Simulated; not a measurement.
Molecular dynamics of CH₃SSi

The input (input.yaml):

```yaml
crystal:
  periodic: [false, false, false]
  atoms:
    - { symbol: Si, position_ang: [-0.838581, 0.330629, -0.610804] }
    - { symbol: C, position_ang: [0.282063, -0.186311, 0.588695] }
    - { symbol: S, position_ang: [1.287801, -0.33207, 1.98523] }
    - { symbol: H, position_ang: [-1.26878, -0.637828, -1.658306] }
    - { symbol: H, position_ang: [-0.997262, 1.773424, -0.97175] }
    - { symbol: H, position_ang: [1.534769, -0.947834, 0.666936] }
magnetization:
  spin_polarized: true
  initial_magnetization: 1
basis:
  gaussian: { orbitals: def2-SVPD }
hamiltonian:
  xc: blyp
md:
  timestep: 0.5
  n_steps: 200
  ensemble: nve
  temperature: 300.0
  initial_velocities: maxwell_boltzmann
  seed: 11693
```

Run as:

```bash
$ dft run input.yaml --threads 2 --pin off --max-ram 3072MiB --backend cpu --events-out ev --progress --plain --runs-dir out
```

It starts at the highest image of a converged band, a first-order saddle point between two minima.

Output, in part (one step line in 3, the closing report, with atoms numbered from 0):

```
md step     0: t =     0.00 fs  T =   300.0 K  F+E_penalty+E_count = -19787.28630038 eV  E_kin = 0.155112 eV  conserved = -19787.13118838 eV  (57 SCF iters)
md step     3: t =     1.50 fs  T =   283.6 K  F+E_penalty+E_count = -19787.27777175 eV  E_kin = 0.146643 eV  conserved = -19787.13112908 eV  (39 SCF iters)
md step     6: t =     3.00 fs  T =   248.7 K  F+E_penalty+E_count = -19787.25960471 eV  E_kin = 0.128580 eV  conserved = -19787.13102515 eV  (38 SCF iters)
md step     9: t =     4.50 fs  T =   222.0 K  F+E_penalty+E_count = -19787.24573555 eV  E_kin = 0.114785 eV  conserved = -19787.13095047 eV  (38 SCF iters)
md step    12: t =     6.00 fs  T =   224.2 K  F+E_penalty+E_count = -19787.24682065 eV  E_kin = 0.115907 eV  conserved = -19787.13091336 eV  (38 SCF iters)
md step    15: t =     7.50 fs  T =   267.8 K  F+E_penalty+E_count = -19787.26929920 eV  E_kin = 0.138465 eV  conserved = -19787.13083422 eV  (38 SCF iters)
md step    18: t =     9.00 fs  T =   379.0 K  F+E_penalty+E_count = -19787.32651964 eV  E_kin = 0.195936 eV  conserved = -19787.13058355 eV  (40 SCF iters)
md step    21: t =    10.50 fs  T =   630.2 K  F+E_penalty+E_count = -19787.45602016 eV  E_kin = 0.325847 eV  conserved = -19787.13017267 eV  (41 SCF iters)
md step    24: t =    12.00 fs  T =  1131.8 K  F+E_penalty+E_count = -19787.71541399 eV  E_kin = 0.585176 eV  conserved = -19787.13023839 eV  (42 SCF iters)
md step    27: t =    13.50 fs  T =  1883.1 K  F+E_penalty+E_count = -19788.10514832 eV  E_kin = 0.973645 eV  conserved = -19787.13150335 eV  (43 SCF iters)
md step    30: t =    15.00 fs  T =  2663.7 K  F+E_penalty+E_count = -19788.50932355 eV  E_kin = 1.377250 eV  conserved = -19787.13207394 eV  (41 SCF iters)
md step    33: t =    16.50 fs  T =  3269.8 K  F+E_penalty+E_count = -19788.82516665 eV  E_kin = 1.690622 eV  conserved = -19787.13454506 eV  (40 SCF iters)
md step    36: t =    18.00 fs  T =  3223.9 K  F+E_penalty+E_count = -19788.80194599 eV  E_kin = 1.666909 eV  conserved = -19787.13503698 eV  (41 SCF iters)
md step    39: t =    19.50 fs  T =  2463.5 K  F+E_penalty+E_count = -19788.40602385 eV  E_kin = 1.273723 eV  conserved = -19787.13230068 eV  (38 SCF iters)
md step    42: t =    21.00 fs  T =  1554.7 K  F+E_penalty+E_count = -19787.93467488 eV  E_kin = 0.803820 eV  conserved = -19787.13085522 eV  (39 SCF iters)
md step    45: t =    22.50 fs  T =   855.1 K  F+E_penalty+E_count = -19787.57250311 eV  E_kin = 0.442119 eV  conserved = -19787.13038374 eV  (39 SCF iters)
md step    48: t =    24.00 fs  T =   494.5 K  F+E_penalty+E_count = -19787.38575987 eV  E_kin = 0.255666 eV  conserved = -19787.13009349 eV  (38 SCF iters)
md step    51: t =    25.50 fs  T =   554.3 K  F+E_penalty+E_count = -19787.41636173 eV  E_kin = 0.286599 eV  conserved = -19787.12976298 eV  (39 SCF iters)
md step    54: t =    27.00 fs  T =  1121.6 K  F+E_penalty+E_count = -19787.70962628 eV  E_kin = 0.579935 eV  conserved = -19787.12969093 eV  (40 SCF iters)
md step    57: t =    28.50 fs  T =  2188.9 K  F+E_penalty+E_count = -19788.26355730 eV  E_kin = 1.131724 eV  conserved = -19787.13183362 eV  (39 SCF iters)
md step    60: t =    30.00 fs  T =  3211.0 K  F+E_penalty+E_count = -19788.79704643 eV  E_kin = 1.660199 eV  conserved = -19787.13684733 eV  (39 SCF iters)
md step    63: t =    31.50 fs  T =  3442.1 K  F+E_penalty+E_count = -19788.91014709 eV  E_kin = 1.779710 eV  conserved = -19787.13043730 eV  (38 SCF iters)
md step    66: t =    33.00 fs  T =  3680.4 K  F+E_penalty+E_count = -19789.04024086 eV  E_kin = 1.902925 eV  conserved = -19787.13731579 eV  (38 SCF iters)
md step    69: t =    34.50 fs  T =  3058.5 K  F+E_penalty+E_count = -19788.71585261 eV  E_kin = 1.581364 eV  conserved = -19787.13448852 eV  (140 SCF iters)
md step    72: t =    36.00 fs  T =  1885.5 K  F+E_penalty+E_count = -19788.10508238 eV  E_kin = 0.974897 eV  conserved = -19787.13018548 eV  (42 SCF iters)
md step    75: t =    37.50 fs  T =  1174.3 K  F+E_penalty+E_count = -19787.73658077 eV  E_kin = 0.607165 eV  conserved = -19787.12941584 eV  (44 SCF iters)
md step    78: t =    39.00 fs  T =  1183.6 K  F+E_penalty+E_count = -19787.74163168 eV  E_kin = 0.611985 eV  conserved = -19787.12964664 eV  (43 SCF iters)
md step    81: t =    40.50 fs  T =  1831.7 K  F+E_penalty+E_count = -19788.07884848 eV  E_kin = 0.947078 eV  conserved = -19787.13177041 eV  (43 SCF iters)
md step    84: t =    42.00 fs  T =  2478.6 K  F+E_penalty+E_count = -19788.42125092 eV  E_kin = 1.281519 eV  conserved = -19787.13973238 eV  (39 SCF iters)
md step    87: t =    43.50 fs  T =  2003.6 K  F+E_penalty+E_count = -19788.16235426 eV  E_kin = 1.035922 eV  conserved = -19787.12643217 eV  (37 SCF iters)
md step    90: t =    45.00 fs  T =  3146.1 K  F+E_penalty+E_count = -19788.76588595 eV  E_kin = 1.626644 eV  conserved = -19787.13924203 eV  (39 SCF iters)
md step    93: t =    46.50 fs  T =  4020.1 K  F+E_penalty+E_count = -19789.21836831 eV  E_kin = 2.078538 eV  conserved = -19787.13983061 eV  (38 SCF iters)
md step    96: t =    48.00 fs  T =  3216.1 K  F+E_penalty+E_count = -19788.79480672 eV  E_kin = 1.662853 eV  conserved = -19787.13195326 eV  (38 SCF iters)
md step    99: t =    49.50 fs  T =  2350.4 K  F+E_penalty+E_count = -19788.34573207 eV  E_kin = 1.215246 eV  conserved = -19787.13048644 eV  (39 SCF iters)
md step   102: t =    51.00 fs  T =  1877.4 K  F+E_penalty+E_count = -19788.10105057 eV  E_kin = 0.970700 eV  conserved = -19787.13035102 eV  (39 SCF iters)
md step   105: t =    52.50 fs  T =  1846.7 K  F+E_penalty+E_count = -19788.08502528 eV  E_kin = 0.954816 eV  conserved = -19787.13020902 eV  (40 SCF iters)
md step   108: t =    54.00 fs  T =  2293.4 K  F+E_penalty+E_count = -19788.31612647 eV  E_kin = 1.185769 eV  conserved = -19787.13035788 eV  (37 SCF iters)
md step   111: t =    55.50 fs  T =  3109.7 K  F+E_penalty+E_count = -19788.74322419 eV  E_kin = 1.607821 eV  conserved = -19787.13540327 eV  (37 SCF iters)
md step   114: t =    57.00 fs  T =  2925.9 K  F+E_penalty+E_count = -19788.66226055 eV  E_kin = 1.512793 eV  conserved = -19787.14946747 eV  (39 SCF iters)
md step   117: t =    58.50 fs  T =  1276.4 K  F+E_penalty+E_count = -19787.77287453 eV  E_kin = 0.659939 eV  conserved = -19787.11293581 eV  (41 SCF iters)
md step   120: t =    60.00 fs  T =  3295.6 K  F+E_penalty+E_count = -19788.85441810 eV  E_kin = 1.703941 eV  conserved = -19787.15047728 eV  (41 SCF iters)
md step   123: t =    61.50 fs  T =  3327.6 K  F+E_penalty+E_count = -19788.85582783 eV  E_kin = 1.720489 eV  conserved = -19787.13533879 eV  (38 SCF iters)
md step   126: t =    63.00 fs  T =  2376.6 K  F+E_penalty+E_count = -19788.35942614 eV  E_kin = 1.228791 eV  conserved = -19787.13063555 eV  (39 SCF iters)
md step   129: t =    64.50 fs  T =  1761.4 K  F+E_penalty+E_count = -19788.04096151 eV  E_kin = 0.910731 eV  conserved = -19787.13023053 eV  (40 SCF iters)
md step   132: t =    66.00 fs  T =  1647.7 K  F+E_penalty+E_count = -19787.98201135 eV  E_kin = 0.851951 eV  conserved = -19787.13006073 eV  (40 SCF iters)
md step   135: t =    67.50 fs  T =  2088.2 K  F+E_penalty+E_count = -19788.20947648 eV  E_kin = 1.079701 eV  conserved = -19787.12977579 eV  (39 SCF iters)
md step   138: t =    69.00 fs  T =  3137.7 K  F+E_penalty+E_count = -19788.75366023 eV  E_kin = 1.622324 eV  conserved = -19787.13133664 eV  (42 SCF iters)
md step   141: t =    70.50 fs  T =  4231.5 K  F+E_penalty+E_count = -19789.33247781 eV  E_kin = 2.187856 eV  conserved = -19787.14462199 eV  (40 SCF iters)
md step   144: t =    72.00 fs  T =  2799.1 K  F+E_penalty+E_count = -19788.58387156 eV  E_kin = 1.447268 eV  conserved = -19787.13660351 eV  (40 SCF iters)
md step   147: t =    73.50 fs  T =  2510.1 K  F+E_penalty+E_count = -19788.43507114 eV  E_kin = 1.297797 eV  conserved = -19787.13727409 eV  (39 SCF iters)
md step   150: t =    75.00 fs  T =  3430.0 K  F+E_penalty+E_count = -19788.91548997 eV  E_kin = 1.773433 eV  conserved = -19787.14205656 eV  (40 SCF iters)
md step   153: t =    76.50 fs  T =  2357.1 K  F+E_penalty+E_count = -19788.34896535 eV  E_kin = 1.218731 eV  conserved = -19787.13023393 eV  (40 SCF iters)
md step   156: t =    78.00 fs  T =  1701.7 K  F+E_penalty+E_count = -19788.00885373 eV  E_kin = 0.879860 eV  conserved = -19787.12899421 eV  (39 SCF iters)
md step   159: t =    79.50 fs  T =  1960.2 K  F+E_penalty+E_count = -19788.14308494 eV  E_kin = 1.013488 eV  conserved = -19787.12959713 eV  (39 SCF iters)
md step   162: t =    81.00 fs  T =  2977.6 K  F+E_penalty+E_count = -19788.67098446 eV  E_kin = 1.539524 eV  conserved = -19787.13146036 eV  (35 SCF iters)
md step   165: t =    82.50 fs  T =  4163.4 K  F+E_penalty+E_count = -19789.29148043 eV  E_kin = 2.152637 eV  conserved = -19787.13884330 eV  (34 SCF iters)
md step   168: t =    84.00 fs  T =  3924.2 K  F+E_penalty+E_count = -19789.16696312 eV  E_kin = 2.028954 eV  conserved = -19787.13800910 eV  (34 SCF iters)
md step   171: t =    85.50 fs  T =  3152.3 K  F+E_penalty+E_count = -19788.75863539 eV  E_kin = 1.629876 eV  conserved = -19787.12875981 eV  (36 SCF iters)
md step   174: t =    87.00 fs  T =  3135.4 K  F+E_penalty+E_count = -19788.75976772 eV  E_kin = 1.621140 eV  conserved = -19787.13862768 eV  (36 SCF iters)
md step   177: t =    88.50 fs  T =  2060.7 K  F+E_penalty+E_count = -19788.19645376 eV  E_kin = 1.065462 eV  conserved = -19787.13099222 eV  (38 SCF iters)
md step   180: t =    90.00 fs  T =  1184.3 K  F+E_penalty+E_count = -19787.74152572 eV  E_kin = 0.612350 eV  conserved = -19787.12917569 eV  (37 SCF iters)
md step   183: t =    91.50 fs  T =  1085.0 K  F+E_penalty+E_count = -19787.69023749 eV  E_kin = 0.560971 eV  conserved = -19787.12926657 eV  (40 SCF iters)
md step   186: t =    93.00 fs  T =  1755.7 K  F+E_penalty+E_count = -19788.03834400 eV  E_kin = 0.907762 eV  conserved = -19787.13058247 eV  (38 SCF iters)
md step   189: t =    94.50 fs  T =  2762.4 K  F+E_penalty+E_count = -19788.56505912 eV  E_kin = 1.428280 eV  conserved = -19787.13677940 eV  (37 SCF iters)
md step   192: t =    96.00 fs  T =  2850.9 K  F+E_penalty+E_count = -19788.60809925 eV  E_kin = 1.474022 eV  conserved = -19787.13407719 eV  (40 SCF iters)
md step   195: t =    97.50 fs  T =  3064.8 K  F+E_penalty+E_count = -19788.71618829 eV  E_kin = 1.584633 eV  conserved = -19787.13155501 eV  (40 SCF iters)
md step   198: t =    99.00 fs  T =  3543.5 K  F+E_penalty+E_count = -19788.97323426 eV  E_kin = 1.832141 eV  conserved = -19787.14109324 eV  (41 SCF iters)
md step   200: t =   100.00 fs  T =  2850.4 K  F+E_penalty+E_count = -19788.60845588 eV  E_kin = 1.473765 eV  conserved = -19787.13469125 eV  (94 SCF iters)
Total energy: -19788.60879002 eV, -727.2179598325 hartree
Atom 0 at    -0.604874     0.375967    -0.252636 Å, force    -1.510644    -0.029641    -0.566782 eV/Å
Atom 1 at     0.485707    -0.899564     0.260545 Å, force     4.093761    -2.170215     1.621602 eV/Å
Atom 2 at     1.034353    -0.058384     1.777113 Å, force    -0.753895    -0.827518    -1.374530 eV/Å
Atom 3 at    -0.882013     0.419440    -1.718665 Å, force     0.124233     0.334919    -0.438875 eV/Å
Atom 4 at    -1.959990     0.144399     0.363335 Å, force     0.214823     0.393505     0.292310 eV/Å
Atom 5 at     1.233668    -1.845140    -0.057683 Å, force    -2.168277     2.298950     0.466275 eV/Å
Dipole moment:    -0.041662    -0.021023    -0.239929 e Å
```

The run went to its last step. The conserved energy stayed within 3.5 meV per atom of its start (net change -0.58 meV per atom), so there is no drift, though single steps change it by up to 22 meV in the whole system, a sign of fast motions only just resolved. The system heated up, since it started high on the potential surface and ran downhill. A run of 0.1 ps of so small a system gives no equilibrium averages.

The step under study would form C2–H6 and break S3–H6. These pairs go: C2–H6 1.47 → 1.25 Å, S3–H6 1.48 → 2.57 Å. In the last frame they stand as after the step (other bonds may differ from the relaxed reactants and products). These pairs come and go: their bonding changes 14 times, last at 92 of 100 fs, so the outcome isn't settled. Also joined: Si1–S3 3.42 → 2.64 Å. It ends as one piece, CH3SSi. Pairs count as bonded within 1.25 times the sum of covalent radii (0.12 Å more for H–H).

Last frame:

```xyz
6
Properties=species:S:1:pos:R:3
Si -0.605 0.376 -0.253
C 0.486 -0.900 0.261
S 1.034 -0.058 1.777
H -0.882 0.419 -1.719
H -1.960 0.144 0.363
H 1.234 -1.845 -0.058
```

Run time: 7.3 min on 2 threads of Arm Neoverse V2, on a shared host, peak memory 0.19 GiB.
